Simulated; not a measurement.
# doublet BH5O+ at 5 levels

Aim: a comparison of 5 runs (U-wB97X/STO-3G, USVWN5/STO-3G, UBCCD(T)/STO-3G, UCCSDT(Q)/STO-3G, UCCSD(T)/STO-3G) of doublet BH5O+. 

Program for the calculation: unnamed code.

53 further runs of the same task are left out: 53 set aside as unsound or not needed.

## (1) The system as given

BH5O+ has 7 atoms, charge +1, and is taken as a doublet. As SMILES of the parent species, `[H]B([H])([H])<-O`. Geometry: relaxed at GFN2-xTB. That shape belongs to the parent species and isn't relaxed for this state.

Bond lengths: B1–O2 1.700 Å, O2–H3 0.963 Å, O2–H4 0.962 Å, B1–H5 1.182 Å, B1–H6 1.191 Å, B1–H7 1.182 Å. Angles: B1–O2–H3 102.2°, B1–O2–H4 102.2°, O2–B1–H5 103.7°, O2–B1–H6 104.3°, O2–B1–H7 103.7°, H3–O2–H4 109.6°, H5–B1–H6 114.2°, H5–B1–H7 114.8°, H6–B1–H7 114.2°.

## (2) The energy at U-wB97X/STO-3G (run 1)

Input file job.yaml:

```yaml
crystal:
  periodic: [false, false, false]
  atoms:
    - {symbol: B, position_ang: [0.067800, -0.111690, -0.668890]}
    - {symbol: O, position_ang: [0.100820, -0.146640, 1.030730]}
    - {symbol: H, position_ang: [-0.836060, -0.142600, 1.252490]}
    - {symbol: H, position_ang: [0.486320, 0.708910, 1.244780]}
    - {symbol: H, position_ang: [1.210120, -0.068530, -0.970290]}
    - {symbol: H, position_ang: [-0.544260, 0.876330, -0.930190]}
    - {symbol: H, position_ang: [-0.484730, -1.115770, -0.958620]}
basis:
  gaussian:
    orbitals: STO-3G
total_charge: 1
magnetization:
  spin_polarized: true
  initial_magnetization: 1
hamiltonian:
  xc: {name: wB97X}
accuracy: high
```

Command:

```console
$ dft run job.yaml --threads 1 --pin off --max-ram 2610MiB --events-out events.jsonl --progress --plain --runs-dir runs
```

Output:

```text
Warning: RAYON_NUM_THREADS=1 ignored (pool sized by the plan → 1); use --threads N
Functional definition: wB97X
  name "wB97X"
  parameter omega = 0.3/bohr
  parameter cx = 0.157706
  parameter cx1 = 0.726479
  parameter cx2 = 1.04760
  parameter cx3 = -5.70635
  parameter cx4 = 13.2794
  parameter css1 = -4.33879
  parameter css2 = 18.2308
  parameter css3 = -31.7430
  parameter css4 = 17.2901
  parameter cos1 = 2.37031
  parameter cos2 = -11.3995
  parameter cos3 = 6.58405
  parameter cos4 = -3.78132
  exchange = spin_sum(e_x_unif_sr(omega)*poly(b97_u_x, 1 - cx, cx1, cx2, cx3, cx4)) + cx*exact_x_sr(omega)
      + exact_x_lr(omega)
  correlation = spin_sum(e_c_pw_same_spin*poly(b97_u_same, 1, css1, css2, css3, css4))
      + integral(e_c_pw_opposite_spin*poly(b97_u_opposite, 1, cos1, cos2, cos3, cos4))
251 factors; integrals over basis functions are off by at most 5.0e-8 eV
139 factors; integrals over basis functions are off by at most 1.6e-9 eV
mean field evaluation 1: about -2754.3473 eV, gradient 1.8e1 eV
mean field evaluation 2: about -2754.9728 eV, gradient 1.8e1 eV
mean field evaluation 4: about -2756.5951 eV, gradient 1.9e-1 eV
mean field evaluation 8: about -2756.5570 eV, gradient 1.7e-2 eV
mean field evaluation 16: about -2756.5570 eV, gradient 3.1e-4 eV
mean field evaluation 32: about -2756.2255 eV, gradient 3.8e0 eV
mean field -2756.55701862 eV, -101.3016019729 hartree, gradient 1.4e-8 eV, S^2 0.752685; 2 other end points of the search recorded, 0 dependent functions left out
reference -2756.55701707 eV, -101.3016019160 hartree; 9, 8 occupied and 6, 7 virtual orbitals, 251 factors
Total energy: -2756.55701707 eV, -101.3016019160 hartree
```

It took 9.9 s on 1 thread of Arm Neoverse V2, shared host; peak memory 0.39 GiB.

## (3) The energy at USVWN5/STO-3G (run 2)

Input file molecule.yaml:

```yaml
crystal:
  periodic: [false, false, false]
  atoms:
    - {symbol: B, position_ang: [0.067800, -0.111690, -0.668890]}
    - {symbol: O, position_ang: [0.100820, -0.146640, 1.030730]}
    - {symbol: H, position_ang: [-0.836060, -0.142600, 1.252490]}
    - {symbol: H, position_ang: [0.486320, 0.708910, 1.244780]}
    - {symbol: H, position_ang: [1.210120, -0.068530, -0.970290]}
    - {symbol: H, position_ang: [-0.544260, 0.876330, -0.930190]}
    - {symbol: H, position_ang: [-0.484730, -1.115770, -0.958620]}
basis:
  gaussian: {orbitals: STO-3G}
total_charge: 1
magnetization: {spin_polarized: true, initial_magnetization: 1}
hamiltonian: {xc: {name: SVWN5}}
accuracy: high
```

Command:

```console
$ dft run molecule.yaml --threads 1 --pin off --max-ram 2610MiB --events-out events.jsonl --progress --plain --runs-dir runs
```

Output:

```text
Warning: RAYON_NUM_THREADS=1 ignored (pool sized by the plan → 1); use --threads N
Functional definition: SVWN5
  name "SVWN5"
  exchange = slater_x
  correlation = vwn5_c
251 factors; integrals over basis functions are off by at most 5.0e-8 eV
mean field evaluation 1: about -2731.1516 eV, gradient 1.9e1 eV
mean field evaluation 2: about -2715.5248 eV, gradient 5.2e1 eV
mean field evaluation 4: about -2733.2119 eV, gradient 3.9e0 eV
mean field evaluation 8: about -2733.3880 eV, gradient 1.0e0 eV
mean field evaluation 16: about -2733.3477 eV, gradient 4.0e-3 eV
mean field evaluation 32: about -2732.8362 eV, gradient 4.5e0 eV
mean field -2733.34770135 eV, -100.4486752949 hartree, gradient 5.2e-8 eV, S^2 0.750766; 4 other end points of the search recorded, 0 dependent functions left out
reference -2733.34770324 eV, -100.4486753644 hartree; 9, 8 occupied and 6, 7 virtual orbitals, 251 factors
Total energy: -2733.34770324 eV, -100.4486753644 hartree
```

Run time: 0.98 s. Hardware: 1 thread of Arm Neoverse V2, shared host; peak memory 0.11 GiB.

Run 3 isn't shown in full; the table further down has it.

## (4) A single-point energy at UCCSDT(Q)/STO-3G (run 4)

Input file input.yaml:

```yaml
basis:
  gaussian:
    orbitals: STO-3G
crystal:
  periodic: [false, false, false]
  atoms:
    - {symbol: B, position_ang: [0.067800, -0.111690, -0.668890]}
    - {symbol: O, position_ang: [0.100820, -0.146640, 1.030730]}
    - {symbol: H, position_ang: [-0.836060, -0.142600, 1.252490]}
    - {symbol: H, position_ang: [0.486320, 0.708910, 1.244780]}
    - {symbol: H, position_ang: [1.210120, -0.068530, -0.970290]}
    - {symbol: H, position_ang: [-0.544260, 0.876330, -0.930190]}
    - {symbol: H, position_ang: [-0.484730, -1.115770, -0.958620]}
total_charge: 1
magnetization:
  spin_polarized: true
  initial_magnetization: 1
correlation:
  method: ccsdt_q
  frozen_orbitals: {B: 1, H: 0, O: 1}
accuracy: high
scf:
  omitted_lower_state_checks: [cluster_reference, increment]
```

Command:

```console
$ dft run input.yaml --threads 1 --pin off --max-ram 2610MiB --events-out events.jsonl --progress --plain --runs-dir runs
```

Output:

```text
Warning: RAYON_NUM_THREADS=1 ignored (pool sized by the plan → 1); use --threads N
[... 13 lines left out ...]
2 core orbitals not correlated: weight in the atoms' cores, before any rotation towards them, 1.000 or more for the frozen orbitals, at most 0.000 for the correlated occupied ones
[... 41 lines left out ...]
Total energy: -2744.49018540 eV, -100.8581540312 hartree
Checks for a lower state left out: cluster_reference, increment
```

Run time: 0.92 s. Hardware: 1 thread of Arm Neoverse V2, shared host.

## (5) A single-point energy at UCCSD(T)/STO-3G (run 5)

Input file in.yaml:

```yaml
crystal:
  periodic: [false, false, false]
  atoms:
    - symbol: B
      position_ang: [0.067800, -0.111690, -0.668890]
    - symbol: O
      position_ang: [0.100820, -0.146640, 1.030730]
    - symbol: H
      position_ang: [-0.836060, -0.142600, 1.252490]
    - symbol: H
      position_ang: [0.486320, 0.708910, 1.244780]
    - symbol: H
      position_ang: [1.210120, -0.068530, -0.970290]
    - symbol: H
      position_ang: [-0.544260, 0.876330, -0.930190]
    - symbol: H
      position_ang: [-0.484730, -1.115770, -0.958620]
basis:
  gaussian: {orbitals: STO-3G}
total_charge: 1
correlation: {method: ccsd_t, frozen_orbitals: {B: 1, H: 0, O: 1}}
scf: {omitted_lower_state_checks: [cluster_reference, increment]}
magnetization: {spin_polarized: true, initial_magnetization: 1}
accuracy: high
```

Command:

```console
$ dft run in.yaml --threads 1 --pin off --max-ram 2610MiB --events-out events.jsonl --progress --plain --runs-dir runs
```

Output:

```text
Warning: RAYON_NUM_THREADS=1 ignored (pool sized by the plan → 1); use --threads N
[... 13 lines left out ...]
2 core orbitals not correlated: weight in the atoms' cores, before any rotation towards them, 1.000 or more for the frozen orbitals, at most 0.000 for the correlated occupied ones
[... 39 lines left out ...]
Total energy: -2744.47296856 eV, -100.8575213239 hartree
Checks for a lower state left out: cluster_reference, increment
```

Wall time 0.22 s (1 thread of Arm Neoverse V2, shared host).

## (6) Overview of the runs

| run | level | frozen core orbitals | energy (Eh) | ⟨S²⟩ | wall time |
| --- | --- | --- | --- | --- | --- |
| 1 | U-wB97X/STO-3G | – | -101.301602 | 0.753 | 9.9 s |
| 2 | USVWN5/STO-3G | – | -100.448675 | 0.751 | 0.98 s |
| 3 | UBCCD(T)/STO-3G | 2 | -100.857453 | 0.761 | 0.24 s |
| 4 | UCCSDT(Q)/STO-3G | 2 | -100.858154 | 0.761 | 0.92 s |
| 5 | UCCSD(T)/STO-3G | 2 | -100.857521 | 0.761 | 0.22 s |

## (7) Outcome

| quantity | value |
| --- | --- |
| run 5: total energy | -100.85752 Eh |
| run 5: correlation energy (2 core orbitals frozen) | -120.1 mEh |
| run 5: (T) correction | -2.22 mEh |
| run 5: ⟨S²⟩ of the reference determinant | 0.761 |
| run 5: T1 diagnostic | 0.027 |

In words: Totals of different functionals can't be ranked against each other. In runs 1, 2, 3, 4, 5 the basis is minimal, so the values are rough. All runs together took 12 s, the longest 9.9 s.
